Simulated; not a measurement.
We consider rock-salt YN, described by r²SCAN-D4 (plane waves, PAW).

Run with plane-wave cutoff 560 eV, 12×12×12 k mesh, Fermi–Dirac smearing 0.01 eV, scalar-relativistic PAW data made under PBE.

Cell (relaxed at this level):

```cif
data_NY
_chemical_formula_sum 'Y1 N1'
_space_group_name_H-M_alt 'P 1'
_space_group_IT_number 1
_cell_length_a 3.45296
_cell_length_b 3.45296
_cell_length_c 3.45296
_cell_angle_alpha 60.000
_cell_angle_beta 60.000
_cell_angle_gamma 60.000
loop_
_space_group_symop_operation_xyz
  'x, y, z'
loop_
_atom_site_label
_atom_site_type_symbol
_atom_site_fract_x
_atom_site_fract_y
_atom_site_fract_z
_atom_site_occupancy
Y1 Y 0.00000 0.00000 0.00000 1
N1 N 0.50000 0.50000 0.50000 1
```

Problem. Give the computed pressure derivative B′ of the bulk modulus, band gap, bulk modulus and direct gap at Γ.

Solution. 
- pressure derivative B′ of the bulk modulus = 4.2
- band gap = 0.57 eV
- bulk modulus = 172 GPa
- direct gap at Γ = 3.57 eV

Spin–orbit coupling is not included.

Computed values are for the static lattice.
